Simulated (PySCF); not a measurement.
Work out the structure from these simulated measurements.

Elements present: C, H, N and O. Monoisotopic mass: 87.0684 u.

| Property | Result |
| --- | --- |
| Dipole | 1.54 D [wB97X-D/def2-SVPD] |
| Polarisability | 61.4 au [wB97X-D/def2-SVPD] |
| NMR, other nuclei | isotropic shieldings of nuclei other than C and H, by class: -93 (1 N), 312 (1 O) ppm [GIAO PBE0/pcSseg-1] |
| UV, strongest line | among the 8 lowest singlet transitions: S6 at 8.31 eV (149 nm, f = 0.228) [TDDFT wB97X-D/def2-SVPD] |
| UV, first state | lowest singlet excitation: 5.24 eV (237 nm, f = 0.002) [TDDFT wB97X-D/def2-SVPD] |
| Triplet | lowest triplet excitation (Tamm–Dancoff): 4.54 eV [TDA wB97X-D/def2-SVPD] |
| Rotational structure | rotational constants A, B, C: 5.668, 2.473, 2.206 GHz [GFN2-xTB] |
| 1H NMR | chemical shifts (computed TMS as zero) by class: 10.73 (1 H), 4.01 (2 H), 3.39 (3 H), 2.01 (3 H) ppm [GIAO PBE0/pcSseg-1] |
| 13C NMR | chemical shifts (computed TMS as zero) by class: 182.5 (1 C), 82.1 (1 C), 59.1 (1 C), 25.1 (1 C) ppm [GIAO PBE0/pcSseg-1] |

The electronic properties come from PySCF, for the isolated species, density fitting. Levels stand in brackets. NMR shifts are as computed; neighbouring signals can stand in another order in a measured spectrum. One conformer (not necessarily the lowest) at the GFN2-xTB geometry, without solvent, vibrations or thermal averaging. Each NMR value is the plain mean over a class of atoms that symmetry, rotation or inversion makes alike.

Q: Which formula fits the mass and the elements?

A: C4H9NO (calculated 87.0684). No other formula that holds each of these elements comes within 0.0003 u with a fitting electron parity and a possible valence count.

Q: Give a SMILES that accounts for the data.

A: Numbering: `[H]/[N:6]=[C:4](/[CH2:3][O:2][CH3:1])[CH3:5]`. Its formula, C4H9NO, gives 1 degree of unsaturation: 0 rings and 1 π bond in the structure found. 4 carbons fall into 4 classes; from least to most shielded: imine carbon [C4] (182.5 ppm), sp3 carbon bound to oxygen [C3] (82.1 ppm), methoxy carbon [C1] (59.1 ppm), methyl carbon [C5] (25.1 ppm). Hydrogen classes from least to most shielded: 1 H on an imine nitrogen, N6 (10.73 ppm), 2 H on an sp3 carbon bound to oxygen, C3 (4.01 ppm, a mean of values up to 0.7 ppm apart in this geometry), 3 H on a methoxy carbon, C1 (3.39 ppm, a mean of values up to 0.6 ppm apart in this geometry), 3 H on a methyl carbon, C5 (2.01 ppm, a mean of values up to 1.4 ppm apart in this geometry). The other shieldings belong to: -93 ppm, imine nitrogen [N6]; 312 ppm, ether oxygen [O2]. The optimised geometry has point group C1 and is an asymmetric top. Structure: `[H]/N=C(\C)COC`. Computed isomers that give other values at the same levels: `CCC(=O)NC` (rotational constant A: 9.331 GHz; this holds for the one conformer computed); `CC(=O)N(C)C` (13C chemical shifts (computed TMS as zero) by class: 169.9 (1 C), 38.1 (1 C), 34.7 (1 C), 23.6 (1 C) ppm); `C1COCCN1` (rotational constant A: 4.961 GHz; this holds for the one conformer computed). The assignments are read from this structure; whether some other isomer fits the data as well wasn't checked.

The values belong to the conformer `[H]/[N:6]=[C:4](/[CH2:3][O:2][CH3:1])[CH3:5]`: C1–O2–C3–C4 73°, O2–C3–C4–C5 55°.

Run times: 5 timed runs behind this (inputs of 15 atoms) took 13 to 31 s of wall time each (median 22 s), on one thread of Arm Neoverse V2 (where recorded). Among them: PBE0/pcSseg-1 NMR shielding (2 runs), 13 to 15 s each; TDDFT PBE0/def2-SVPD, 22 s; TDDFT wB97X-D/def2-SVPD, 31 s. Each time covers all that its run computed. Some hosts were shared with other jobs, which can slow a run.
